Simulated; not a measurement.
## Smallest direct gap on the k points sampled of PtS (P4₂/mmc, No. 131) at several levels of theory

No measured value is used here.

```csv
level (code),value (eV)
LDA,0.44
PBEsol,0.48
PBEsol+SOC,0.41
r²SCAN+SOC,___
dielectric-dependent PBEsol hybrid,0.97
HSE06,___
r²SCANh,1.58
```

Task: Fill in the missing entries.

Result: 
- r²SCAN+SOC, value (eV): 0.75
- HSE06, value (eV): 1.81

At these levels the smallest gap is indirect and lower: HSE06 1.65, r²SCANh 1.52 eV. Computed values are for a static lattice. Spin–orbit coupling is included only where a level's name says +SOC; with heavier elements it mostly lowers gaps and can invert bands.  Values are at the measured cell. Cutoffs and k meshes differ between the levels. The program's density-functional and Hartree–Fock values are scalar-relativistic unless marked +SOC, with PAW data made under PBE.
